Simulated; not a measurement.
# HO (doublet): trial inputs and their diagnosis at distance O1–H2 = 2.108 Å

2 inputs are run for HO (doublet) as typed; the log has to tell whether the result can be used and what must change.

Program: an electronic-structure code, Gaussian basis. Level of theory: the settings change from run to run. These are calculated values, not measurements.

18 further runs of the same task are left out: 14 that didn't finish, 4 set aside as unsound or not needed.

## Step 1: The geometry

The geometry derives from a PBE0/def2-TZVP stationary point (not a proven minimum). One bond is set to the value named and the two fragments are kept rigid.

2 atoms, charge 0, spin multiplicity 2.

Atoms are counted from 1 here; the program's logs count them from 0.

No contacts short enough for the rule that draws bonds.

## Step 2: Try 1

File in.yaml:

```yaml
crystal:
  periodic: [false, false, false]
  atoms:
    - {symbol: O, position_ang: [0.000000, 0.000000, 0.000000]}
    - {symbol: H, position_ang: [0.000000, 0.000000, 2.108000]}
basis:
  gaussian: {orbitals: STO-3G}
magnetization: {spin_polarized: false, initial_magnetization: 1}
correlation: {method: caspt2, electrons: all}
scf: {lower_state_search: off}
output: {forces: true}
```

On the command line:

```console
$ dft run in.yaml --threads 1 --pin off --events-out ev --progress --plain --max-ram 2393MiB
```

The log of the run:

```text
Error: YAML parse error: error: line 9 column 23: unknown variant `caspt2`, expected one of mp2, rpa, ccsd, ccsd_t, bccd, bccd_t, ccsdt, ccsdt_q, ccsdt_q_b, ccsdtq, fci, sc_nevpt2, fic_nevpt4_sd, fic_mrcisd_q, fic_mrcisd_q_relaxed
  --> <input>:9:23
   |
 7 |   gaussian: {orbitals: STO-3G}
 8 | magnetization: {spin_polarized: false, initial_magnetization: 1}
 9 | correlation: {method: caspt2, electrons: all}
   |                       ^ unknown variant `caspt2`, expected one of mp2, rpa, ccsd, ccsd_t, bccd, bccd_t, ccsdt, ccsdt_q, ccsdt_q_b, ccsdtq, fci, sc_nevpt2, fic_nevpt4_sd, fic_mrcisd_q, fic_mrcisd_q_relaxed
10 | scf: {lower_state_search: off}
11 | output: {forces: true}
   |
```

Run time: 0.03 s. Hardware: 1 thread of Arm Neoverse V1, shared host.

What is wrong: The run was refused. The method's name isn't one that the program knows. To mend it, name one from the list in the message.

## Step 3: Try 2

File in.yaml:

```yaml
crystal:
  periodic: [false, false, false]
  atoms:
    - {symbol: O, position_ang: [0.000000, 0.000000, 0.000000]}
    - {symbol: H, position_ang: [0.000000, 0.000000, 2.108000]}
basis:
  gaussian: {orbitals: def2-mTZVP}
magnetization: {spin_polarized: false, initial_magnetization: 1}
correlation: {active_space: {window: {electrons: 3, orbitals: 3}, states: [{multiplicity: 2, weights: [1, 1]}], root: 5}}
```

The command is unchanged.

The log of the run:

```text
Error: the active space averages no state 5, counted from zero
```

It took 0.03 s on 1 thread of Arm Neoverse V1, shared host.

Diagnosis: The run was refused. The root asked for lies beyond the states averaged. To mend it, average more states or name a lower root.

## Step 4: Summary

| try | level | ended | cause | time |
| --- | --- | --- | --- | --- |
| 1 | 'caspt2'/STO-3G | refused | the method's name isn't one that the program knows | 0.03 s |
| 2 | CASSCF(3,3)/def2-mTZVP | refused | the root asked for lies beyond the states averaged | 0.03 s |

2 refused.
